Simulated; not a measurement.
The pair A = H2O (SMILES O) (first 3 atoms), B = C2H4 (SMILES C=C); geometry from B3LYP-D3(BJ)/def2-TZVP.
(charge 0, multiplicity 1):
```xyz
9

O      0.1368     0.0734    -0.5066
H     -0.6768     0.5221    -0.7576
H      0.1165     0.0402     0.4589
C     -0.3149    -0.5844     2.8146
C      0.3134     0.5830     2.8648
H     -1.3944    -0.6533     2.8764
H      0.2248    -1.5182     2.7135
H      1.3930     0.6522     2.8070
H     -0.2267     1.5163     2.9696
```

Cores are frozen in the correlated methods. MP2 and its Hartree–Fock in aug-cc-pVQZ, aug-cc-pVTZ are density fitted.

The values were computed with an electronic-structure code (Gaussian orbitals). Values without a source in brackets are computed.

The counterpoise-corrected interaction energy is E(AB) − E(A in the pair's basis) − E(B in the pair's basis). Total energies (hartree):

| level | AB | A in the pair's basis | B in the pair's basis |
|---|---|---|---|
| HF/aug-cc-pVTZ | -154.1260949 | -76.0601223 | -78.0648893 |
| MP2/aug-cc-pVTZ | -154.7380004 | -76.3292453 | -78.4047891 |
| HF/aug-cc-pVQZ | -154.1360356 | -76.0654298 | -78.0695273 |
| MP2/aug-cc-pVQZ | -154.7837019 | -76.3519029 | -78.4276841 |
| MP2/aug-cc-pVDZ | -154.5939034 | -76.2614277 | -78.3291615 |
| CCSD(T)/aug-cc-pVDZ | -154.6469296 | -76.2744792 | -78.3694685 |

Q: Work out the counterpoise-corrected interaction energy at the basis-set limit: extrapolate the MP2 correlation part as X⁻³, take Hartree–Fock from the larger set, and add the CCSD(T) − MP2 difference of aug-cc-pVDZ.

A: 
1. Differences (1 hartree = 627.509 kcal/mol): HF/aug-cc-pVTZ -0.680; MP2/aug-cc-pVTZ -2.489; HF/aug-cc-pVQZ -0.677; MP2/aug-cc-pVQZ -2.582; MP2/aug-cc-pVDZ -2.080; CCSD(T)/aug-cc-pVDZ -1.871.
2. Correlation parts, MP2 less HF: -1.809 in aug-cc-pVTZ (X = 3), -1.905 in aug-cc-pVQZ (X = 4).
3. Limit (4³·(-1.905) − 3³·(-1.809))/(4³ − 3³) = -1.976; with HF/aug-cc-pVQZ it gives -2.653.
4. CCSD(T) less MP2 in aug-cc-pVDZ: 0.208.
Result: -2.44 kcal/mol, against -2.49 at MP2/aug-cc-pVTZ. It is an estimate of this method's limit, not of the exact value.

The program is a quantum-chemistry and plane-wave code.
